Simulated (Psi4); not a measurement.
# Li3H3 ((LiH)3 ring) at A-CCSD(T)/STO-3G (ZORA)

Aim: the energy of Li3H3 ((LiH)3 ring). 

The calculation is run with Psi4 1.11.

8 further runs of the same task are left out: 1 that didn't finish, 7 set aside as unsound or not needed.

### 1 Starting point

The species is Li3H3 (6 atoms), meant as a singlet with charge 0. Geometry: a GFN2-xTB relaxation, a rough one for these elements and not checked as a minimum.

Bond lengths: Li1–H2 1.583 Å, H2–Li3 1.582 Å, Li3–H4 1.583 Å, H4–Li5 1.583 Å, Li1–H6 1.582 Å, Li5–H6 1.582 Å. Angles: Li1–H2–Li3 111.1°, Li3–H4–Li5 111.2°, Li1–H6–Li5 111.1°, H2–Li1–H6 128.9°, H2–Li3–H4 128.8°, H4–Li5–H6 128.9°.

### 2 A single-point energy at A-CCSD(T)/STO-3G (ZORA)

Input file calc.dat:

```
memory 1.6 GB

molecule {
  0 1
  Li     0.499600     0.896170    -1.102510
  H      1.619090     0.143830    -0.273600
  Li     0.980410    -0.768870     0.849280
  H     -0.547460    -0.983030     1.203940
  Li    -1.479970    -0.127460     0.253450
  H     -1.071660     0.839360    -0.930560
}

set basis STO-3G
set reference rhf
set scf_type pk
set freeze_core true
set basis_guess true
set print 2
set relativistic zora

e, wfn = energy("a-ccsd(t)", return_wfn=True)
```

On the command line:

```console
$ psi4 calc.dat calc.out -n 1
```

calc.out:

```text
Psi4 1.11 release

Relativistic analytic gradients are not implemented yet, re-routing to finite differences.

  //>>>>>>>>>>>>>>>>>>>>>>>>>>>>>>>>>>>//
  //       Guess SCF, 3-21G Basis      //
  //<<<<<<<<<<<<<<<<<<<<<<<<<<<<<<<<<<<//

   => Loading Basis Set <=

    Name: 3-21G
    Role: ORBITAL
    Keyword: BASIS

         ---------------------------------------------------------
                           SCF Castup computation
         ---------------------------------------------------------
                                   SCF
                              RHF Reference
                        1 Threads,   1525 MiB Core
         ---------------------------------------------------------

  ==> Geometry <==

    Molecular point group: c1
    Full point group: C1

    Geometry (in Angstrom), charge = 0, multiplicity = 1:

       Center              X                  Y                   Z               Mass
    ------------   -----------------  -----------------  -----------------  -----------------
         LI           0.499589597427     0.896209935572    -1.102564911412     7.016003436600
         H            1.619079597427     0.143869935572    -0.273654911412     1.007825032230
         LI           0.980399597427    -0.768830064428     0.849225088588     7.016003436600
         H           -0.547470402573    -0.982990064428     1.203885088588     1.007825032230
         LI          -1.479980402573    -0.127420064428     0.253395088588     7.016003436600
         H           -1.071670402573     0.839399935572    -0.930614911412     1.007825032230

  Running in c1 symmetry.

  Rotational constants: A =      0.60261  B =      0.60122  C =      0.30096 [cm^-1]
  Rotational constants: A =  18065.93776  B =  18024.17024  C =   9022.52870 [MHz]
  Nuclear repulsion =   13.558845012268950

  Charge       = 0
  Multiplicity = 1
  Electrons    = 12
  Nalpha       = 6
  Nbeta        = 6

  ==> Algorithm <==

  SCF Algorithm Type is PK.
  DIIS enabled.
  MOM disabled.
  Fractional occupation disabled.
  Guess Type is SAD.
  Energy threshold   = 1.00e-08
  Density threshold  = 1.00e-08
  Integral threshold = 1.00e-12

  ==> Primary Basis <==

  -AO BASIS SET INFORMATION:
    Name                   = 3-21G
    Blend                  = 3-21G
    Total number of shells = 21
    Number of primitives   = 36
    Number of AO           = 33
    Number of SO           = 33
    Maximum AM             = 1
    Spherical Harmonics    = FALSE

  -Contraction Scheme:
    Atom   Type   All Primitives // Shells:
   ------ ------ --------------------------
       1    LI     6s 3p // 3s 2p
       2     H     3s // 2s
       3    LI     6s 3p // 3s 2p
       4     H     3s // 2s
       5    LI     6s 3p // 3s 2p
       6     H     3s // 2s

  ==> Integral Setup <==

  Using in-core PK algorithm.
   Calculation information:
      Number of atoms:                   6
      Number of AO shells:              21
      Number of primitives:             36
      Number of atomic orbitals:        33
      Number of basis functions:        33

      Integral cutoff                 1.00e-12
      Number of threads:                 1

  Performing in-core PK
  Using 315282 doubles for integral storage.
  We computed 26757 shell quartets total.
  Whereas there are 26796 unique shell quartets.

  ==> DiskJK: Disk-Based J/K Matrices <==

    J tasked:                  Yes
    K tasked:                  Yes
    wK tasked:                  No
    Memory [MiB]:             1144
    Schwarz Cutoff:          1E-12

 OEINTS: Using relativistic (ZORA) kinetic integrals.

        ____  ____  ___  ___
       /_  / / __ \/ _ \/ _ |
        / /_/ /_/ / , _/ __ |
       /___/\____/_/|_/_/ |_|
      ========================

  ==> ZORA Details <==
    Total number of grid points: 1426041
    Total number of batches: 9552
    Using 1 thread(s)

  Minimum eigenvalue in the overlap matrix is 2.2232545994E-03.
  Reciprocal condition number of the overlap matrix is 3.7771190738E-04.
    Using symmetric orthogonalization.

  ==> Pre-Iterations <==

  SCF Guess: Superposition of Atomic Densities via on-the-fly atomic UHF (no occupation information).

   -------------------------
    Irrep   Nso     Nmo
   -------------------------
     A         33      33
   -------------------------
    Total      33      33
   -------------------------

  ==> Iterations <==

                        Total Energy        Delta E     RMS |[F,P]|

   @RHF iter SAD:   -23.16660587477592   -2.31666e+01   0.00000e+00
   @RHF iter   1:   -23.90529615619330   -7.38690e-01   3.99120e-03 ADIIS/DIIS
   @RHF iter   2:   -23.92277944529018   -1.74833e-02   5.13008e-04 ADIIS/DIIS
   @RHF iter   3:   -23.92328566843918   -5.06223e-04   8.57021e-05 DIIS
   @RHF iter   4:   -23.92329998084369   -1.43124e-05   7.11526e-06 DIIS
   @RHF iter   5:   -23.92330013033976   -1.49496e-07   1.04594e-06 DIIS
   @RHF iter   6:   -23.92330013362476   -3.28500e-09   9.62254e-08 DIIS
   @RHF iter   7:   -23.92330013365211   -2.73488e-11   1.20807e-08 DIIS
   @RHF iter   8:   -23.92330013365258   -4.76064e-13   1.10231e-09 DIIS
  Energy and wave function converged.

  ==> Post-Iterations <==

    Orbital Energies [Eh]
    ---------------------

    Doubly Occupied:

       1A     -2.363704     2A     -2.362733     3A     -2.362720
       4A     -0.395354     5A     -0.352129     6A     -0.351985

    Virtual:

[... 6 lines left out ...]
    Final Occupation by Irrep:
[... 5 lines left out ...]
  @RHF Final Energy:   -23.92330013365258
[... 3 lines left out ...]
    Nuclear Repulsion Energy =             13.5588450122689501
    One-Electron Energy =                 -58.5870406652509175
    Two-Electron Energy =                  21.1048955193293821
    Total Energy =                        -23.9233001336525817
[... 139 lines left out ...]
                        Total Energy        Delta E     RMS |[F,P]|
[... 1 line left out ...]
   @RHF iter   0:   -23.73307711004142   -2.37331e+01   3.98742e-03
   @RHF iter   1:   -23.73889085745805   -5.81375e-03   5.33131e-04 ADIIS/DIIS
   @RHF iter   2:   -23.73901561975499   -1.24762e-04   1.13170e-04 ADIIS/DIIS
   @RHF iter   3:   -23.73902385743720   -8.23768e-06   1.90448e-05 DIIS
   @RHF iter   4:   -23.73902417963230   -3.22195e-07   1.97073e-06 DIIS
   @RHF iter   5:   -23.73902418237136   -2.73907e-09   6.40254e-08 DIIS
   @RHF iter   6:   -23.73902418237372   -2.35545e-12   4.07222e-09 DIIS
  Energy and wave function converged.
[... 18 lines left out ...]
    Final Occupation by Irrep:
[... 5 lines left out ...]
  @RHF Final Energy:   -23.73902418237372
[... 3 lines left out ...]
    Nuclear Repulsion Energy =             13.5588450122689501
    One-Electron Energy =                 -58.5244513284208168
    Two-Electron Energy =                  21.2265821337781446
    Total Energy =                        -23.7390241823737185
[... 14 lines left out ...]
 Dipole X            :          0.0002631           -0.0000658            0.0001972
 Dipole Y            :         -0.0010445            0.0003009           -0.0007437
 Dipole Z            :          0.0013486           -0.0004137            0.0009348
[... 20 lines left out ...]
 OEINTS: Overlap, kinetic, potential, dipole, and quadrupole integrals
[... 109 lines left out ...]
	Frozen core energy     =    -31.29744204244438
[... 10 lines left out ...]
	Nuclear Rep. energy          =     13.55884501226895
	SCF energy                   =    -23.73902418237372
	One-electron energy          =     -9.84131627129019
	Two-electron energy          =      3.84088911909188
	Reference energy             =    -23.73902418237374
[... 19 lines left out ...]
    R_Convergence   =     1.0e-07
    E_Convergence   =     1.0e-06
[... 200 lines left out ...]
    Iterations converged.
[... 28 lines left out ...]
    Opposite-spin MP2 correlation energy      =   -0.037001375385509
    Same-spin MP2 correlation energy          =   -0.000852929250135
    Singles MP2 correlation energy            =   -0.000000000000000
    MP2 correlation energy                    =   -0.037854304635644
      * MP2 total energy                      =  -23.776878487009387

    Opposite-spin CCSD correlation energy     =   -0.053195786734160
    Same-spin CCSD correlation energy         =   -0.001175304929730
    Singles CCSD correlation energy           =    0.000000000000000
    CCSD correlation energy                   =   -0.054371091663890
      * CCSD total energy                     =  -23.793395274037632

			**************************
			*                        *
			*         CCHBAR         *
			*                        *
			**************************

     F elements     ...complete
     Wamef elements ...complete
     Wmnie elements ...complete
	F -> Wabei...done.
	FME*T2 -> Wabei...done.
	B*T1 -> Wabei...done.
	D*T1*T2 + E*T2 -> Wabei...done.
	(T2+T1*T1) * F -> Wabei...done.
	T1*(C+D*T2) -> Wabei...done.
     Wabei elements ...complete
     Wmbej elements ...complete
     Wmbij elements ...complete

			**************************
			*        CCLAMBDA        *
			**************************

	Nuclear Rep. energy (wfn)     =   13.558845012268950
	Reference           (wfn)     =                    0
	SCF energy          (wfn)     =  -23.739024182373718
	Reference energy    (CC_INFO) =  -23.739024182373743

	Input parameters:
	-----------------
	Maxiter           =     50
	Convergence       = 1.0e-07
	Restart           =     No
	Cache Level       =     2
	Model III         =     No
	DIIS              =     Yes
	AO Basis          =     No
	ABCD              =     NEW
	Local CC          =     No
	Parameters for left-handed eigenvectors:
	    Irr   Root  Ground-State?    EOM energy        R0
	  1   0     0        Yes       0.0000000000   1.0000000000
	Labels for eigenvector 1:
	LIA 0 -1, Lia 0 -1, LIJAB 0 -1, Lijab 0 -1, LIjAb 0 -1, 2LIjAb - LIjbA 0 -1
	Deleting old CC_LAMBDA data.
	Symmetry of left-hand state: A
	Symmetry of left-hand eigenvector: A

	          Solving Lambda Equations
	          ------------------------
	Iter     PseudoEnergy or Norm         RMS
	----     ---------------------     --------
	   0        -0.054379823282310    0.000e+00
     L1 amplitudes  ...complete
     <ij||ab> -> L2 ...complete
     Wmnij -> L2    ...complete
     Wabef -> L2    ...complete
     Wamef -> L2    ...complete
     Wmnie -> L2    ...complete
     G -> L2        ...complete
     F -> L2        ...complete
     Wmbej -> L2    ...complete
     L1*F -> L2     ...complete
     L2 amplitudes  ...complete
	   1        -0.053700701721674    3.338e-03
     L1 amplitudes  ...complete
     <ij||ab> -> L2 ...complete
     Wmnij -> L2    ...complete
     Wabef -> L2    ...complete
     Wamef -> L2    ...complete
     Wmnie -> L2    ...complete
     G -> L2        ...complete
     F -> L2        ...complete
     Wmbej -> L2    ...complete
     L1*F -> L2     ...complete
     L2 amplitudes  ...complete
	   2        -0.053387034032678    1.176e-03
     L1 amplitudes  ...complete
     <ij||ab> -> L2 ...complete
     Wmnij -> L2    ...complete
     Wabef -> L2    ...complete
     Wamef -> L2    ...complete
     Wmnie -> L2    ...complete
     G -> L2        ...complete
     F -> L2        ...complete
     Wmbej -> L2    ...complete
     L1*F -> L2     ...complete
     L2 amplitudes  ...complete
	   3        -0.053363645319674    2.410e-04
     L1 amplitudes  ...complete
     <ij||ab> -> L2 ...complete
     Wmnij -> L2    ...complete
     Wabef -> L2    ...complete
     Wamef -> L2    ...complete
     Wmnie -> L2    ...complete
     G -> L2        ...complete
     F -> L2        ...complete
     Wmbej -> L2    ...complete
     L1*F -> L2     ...complete
     L2 amplitudes  ...complete
	   4        -0.053364711489109    8.859e-05
     L1 amplitudes  ...complete
     <ij||ab> -> L2 ...complete
     Wmnij -> L2    ...complete
     Wabef -> L2    ...complete
     Wamef -> L2    ...complete
     Wmnie -> L2    ...complete
     G -> L2        ...complete
     F -> L2        ...complete
     Wmbej -> L2    ...complete
     L1*F -> L2     ...complete
     L2 amplitudes  ...complete
	   5        -0.053365444842114    1.852e-05
     L1 amplitudes  ...complete
     <ij||ab> -> L2 ...complete
     Wmnij -> L2    ...complete
     Wabef -> L2    ...complete
     Wamef -> L2    ...complete
     Wmnie -> L2    ...complete
     G -> L2        ...complete
     F -> L2        ...complete
     Wmbej -> L2    ...complete
     L1*F -> L2     ...complete
     L2 amplitudes  ...complete
	   6        -0.053365533103190    4.075e-06
     L1 amplitudes  ...complete
     <ij||ab> -> L2 ...complete
     Wmnij -> L2    ...complete
     Wabef -> L2    ...complete
     Wamef -> L2    ...complete
     Wmnie -> L2    ...complete
     G -> L2        ...complete
     F -> L2        ...complete
     Wmbej -> L2    ...complete
     L1*F -> L2     ...complete
     L2 amplitudes  ...complete
	   7        -0.053365532659999    1.016e-06
     L1 amplitudes  ...complete
     <ij||ab> -> L2 ...complete
     Wmnij -> L2    ...complete
     Wabef -> L2    ...complete
     Wamef -> L2    ...complete
     Wmnie -> L2    ...complete
     G -> L2        ...complete
     F -> L2        ...complete
     Wmbej -> L2    ...complete
     L1*F -> L2     ...complete
     L2 amplitudes  ...complete
	   8        -0.053365527244353    2.917e-07
     L1 amplitudes  ...complete
     <ij||ab> -> L2 ...complete
     Wmnij -> L2    ...complete
     Wabef -> L2    ...complete
     Wamef -> L2    ...complete
     Wmnie -> L2    ...complete
     G -> L2        ...complete
     F -> L2        ...complete
     Wmbej -> L2    ...complete
     L1*F -> L2     ...complete
     L2 amplitudes  ...complete
	   9        -0.053365526642346    6.973e-08

	Largest LIA Amplitudes:
	          2   2         0.0090495602
	          1   1         0.0090427825
	          0   7         0.0087172645
	          0   3         0.0041840416
	          2   9        -0.0017697951
	          1   8        -0.0017666297
	          2  10        -0.0013331969
	          1  11        -0.0013293109
	          2   1        -0.0002702600
	          1   2         0.0002688678

	Largest LIjAb Amplitudes:
	  2   2   7   7        -0.0495189758
	  1   1   7   7        -0.0490582699
	  0   0   7   7        -0.0435734155
	  1   1  11  11        -0.0372254227
	  2   2  10  10        -0.0372153997
	  0   0   0   0        -0.0316958955
	  0   2  10   7        -0.0313935567
	  2   0   7  10        -0.0313935567
	  0   1  11   7        -0.0312556373
	  1   0   7  11        -0.0312556373

	Iterations converged.

	Overlap <L|e^T> =        0.95323744989
            **************************
            *                        *
            *        CCTRIPLES       *
            *                        *
            **************************

    Wave function   =    CCSD_AT
    Reference wfn   =      RHF

    Nuclear Rep. energy (wfn)                =   13.558845012268950
    SCF energy          (wfn)                =  -23.739024182373718
    Reference energy    (file100)            =  -23.739024182373743
    CCSD energy         (file100)            =   -0.054371091663890
    Total CCSD energy   (file100)            =  -23.793395274037632

    Number of ijk index combinations:               10
    (aT) energy                                =   -0.000333116254249
      * CCSD(aT) total energy                  =  -23.793728390291882

    Psi4 run time: 0:00:11.50
```

It took 13 s on 1 thread of AMD EPYC 7B13 (Zen 3), shared host; peak memory 0.42 GiB.

### 3 Summary of results

Level: A-CCSD(T)/STO-3G (ZORA), 3 core orbitals frozen.

```
                                   quantity         value
                               total energy  -23.79373 Eh
        HOMO energy (Hartree–Fock orbitals)      -9.44 eV
        LUMO energy (Hartree–Fock orbitals)       3.02 eV
      HOMO–LUMO gap (Hartree–Fock orbitals)      12.45 eV
correlation energy (3 core orbitals frozen)     -54.7 mEh
                              T1 diagnostic         0.007
```
